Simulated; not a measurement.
in.yaml

```yaml
crystal:
  periodic: [false, false, false]
  atoms:
    - {symbol: W, position_ang: [0.000000, 0.000000, 0.000000]}
    - {symbol: Cl, position_ang: [0.000000, 0.000000, 2.243923]}
basis:
  gaussian: {orbitals: def2-TZVPP}
magnetization: {spin_polarized: false, initial_magnetization: 1}
correlation: {method: ccsdt_q, electrons: outside_noble_gas}
```

```sh
$ dft run in.yaml --threads 2 --pin off --events-out ev --progress --plain --max-ram 24576MiB --backend cuda --devices 0, --max-vram 18GiB
```

The program prints:

```
1156 factors; integrals over basis functions are off by at most 1.8e-7 eV
mean field evaluation 1: about -14305.6394 eV, gradient 1.9e1 eV
mean field evaluation 2: about -14305.7590 eV, gradient 1.9e1 eV
mean field evaluation 4: about -14307.0947 eV, gradient 2.7e0 eV
mean field evaluation 8: about -14307.1607 eV, gradient 5.5e-1 eV
mean field evaluation 16: about -14307.1806 eV, gradient 3.9e-2 eV
mean field evaluation 32: about -14307.1806 eV, gradient 1.3e-5 eV
mean field evaluation 64: about -14307.4299 eV, gradient 9.0e-1 eV
mean field evaluation 96: about -14307.1806 eV, gradient 9.8e-5 eV
mean field evaluation 128: about -14307.4683 eV, gradient 2.6e0 eV
mean field evaluation 160: about -14307.1807 eV, gradient 9.1e-6 eV
...
cycle 290  -10.30333278 eV  change   -3.1e-5 eV  update   1.9e-4
cycle 291  -10.30331079 eV  change    2.2e-5 eV  update   1.9e-4
cycle 292  -10.30324262 eV  change    6.8e-5 eV  update   1.9e-4
cycle 293  -10.30321682 eV  change    2.6e-5 eV  update   1.9e-4
cycle 294  -10.30320925 eV  change    7.6e-6 eV  update   1.9e-4
cycle 295  -10.30317896 eV  change    3.0e-5 eV  update   1.9e-4
cycle 296  -10.30318707 eV  change   -8.1e-6 eV  update   1.9e-4
cycle 297  -10.30316429 eV  change    2.3e-5 eV  update   1.8e-4
cycle 298  -10.30316152 eV  change    2.8e-6 eV  update   1.8e-4
cycle 299  -10.30313666 eV  change    2.5e-5 eV  update   1.8e-4
Error: not converged in 300 cycles: update norm 5.258e-5, energy change -1.508e-5 eV, smallest ratio of the change in the update to the step in singles and doubles: 4.5e-3
```

The run gave no result to rely on (not converged).

Ran on 2 threads of AMD EPYC 7R13 with a shared H100 80 GB, shared host: 7.1 min wall, 2.1 GiB peak host memory.
